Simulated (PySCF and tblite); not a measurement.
C₃H₄FN, numbered as in [N:1]#[C:2][CH2:3][CH2:4][F:5].

The ensemble was built from 60 distance-geometry starts (ETKDG, MMFF94s, GFN2-xTB) and rests on PBE0-D3(BJ)/def2-SVP geometries. Energies: PBE0-D3(BJ)/pcSseg-1, with GFN2-xTB thermal terms (modes under about 100 cm⁻¹ blended into free rotors). Symmetry numbers and mirror images are counted. Conformers within 3 kcal/mol (GFN2-xTB free energy) were kept, 3 at most. Couplings: B3LYP/pcJ-1. Couplings are for ¹³C, ¹⁹F, ¹H, ¹⁵N; a prime marks the second kind of pair between the same two sets of atoms. Codes: tblite and PySCF.

Torsions listed: C2–C3–C4–F5. Of a mirror pair one member is shown.

```
conformer  shape  weight %
        1   180°      53.7
        2    63°      46.3
```

Task: Give the couplings in each conformer and the averages at 298.15 K (pairs that fast motion interchanges averaged).

Result: 
```json
{"coupling": "¹J(N1,C2)", "pairs": "1", "1": "-18.8", "2": "-18.8", "average (Hz)": "-18.8"}
{"coupling": "²J(N1,C3)", "pairs": "1", "1": "3.4", "2": "3.4", "average (Hz)": "3.4"}
{"coupling": "³J(N1,C4)", "pairs": "1", "1": "-1.0", "2": "-0.6", "average (Hz)": "-0.8"}
{"coupling": "³J(N1,H3)", "pairs": "2", "1": "-1.6", "2": "-1.6", "average (Hz)": "-1.6"}
{"coupling": "¹J(C2,C3)", "pairs": "1", "1": "67.1", "2": "69.2", "average (Hz)": "68.1"}
{"coupling": "³J(C2,F5)", "pairs": "1", "1": "19.2", "2": "1.1", "average (Hz)": "10.8"}
{"coupling": "²J(C2,H3)", "pairs": "2", "1": "-10.5", "2": "-9.7", "average (Hz)": "-10.1"}
{"coupling": "³J(C2,H4)", "pairs": "2", "1": "1.0", "2": "8.8", "average (Hz)": "4.6"}
{"coupling": "¹J(C3,C4)", "pairs": "1", "1": "41.4", "2": "40.2", "average (Hz)": "40.8"}
{"coupling": "²J(C3,F5)", "pairs": "1", "1": "29.8", "2": "21.1", "average (Hz)": "25.8"}
{"coupling": "¹J(C3,H3)", "pairs": "2", "1": "141.9", "2": "138.5", "average (Hz)": "140.3"}
{"coupling": "²J(C3,H4)", "pairs": "2", "1": "-1.1", "2": "-0.1", "average (Hz)": "-0.6"}
{"coupling": "¹J(C4,F5)", "pairs": "1", "1": "-244.9", "2": "-249.4", "average (Hz)": "-247.0"}
{"coupling": "²J(H3,C4)", "pairs": "2", "1": "-7.7", "2": "-3.4", "average (Hz)": "-5.7"}
{"coupling": "¹J(C4,H4)", "pairs": "2", "1": "159.8", "2": "158.1", "average (Hz)": "159.0"}
{"coupling": "³J(H3,F5)", "pairs": "2", "1": "6.6", "2": "26.2", "average (Hz)": "15.7"}
{"coupling": "²J(H4,F5)", "pairs": "2", "1": "52.5", "2": "52.8", "average (Hz)": "52.6"}
{"coupling": "²J(H3,H3)", "pairs": "1", "1": "-17.9", "2": "-19.3", "average (Hz)": "-18.6"}
{"coupling": "³J(H3,H4)", "pairs": "2", "1": "14.2", "2": "3.5", "average (Hz)": "9.3"}
{"coupling": "³J(H3,H4′)", "pairs": "2", "1": "6.1", "2": "8.4", "average (Hz)": "7.2"}
{"coupling": "²J(H4,H4)", "pairs": "1", "1": "-9.8", "2": "-10.2", "average (Hz)": "-10.0"}
```

Computed couplings to fluorine can be off by tens of per cent at such levels.

The run behind this (9 atoms in its input) took 71 s of wall time on one thread of Arm Neoverse V2. The host was shared with other jobs.
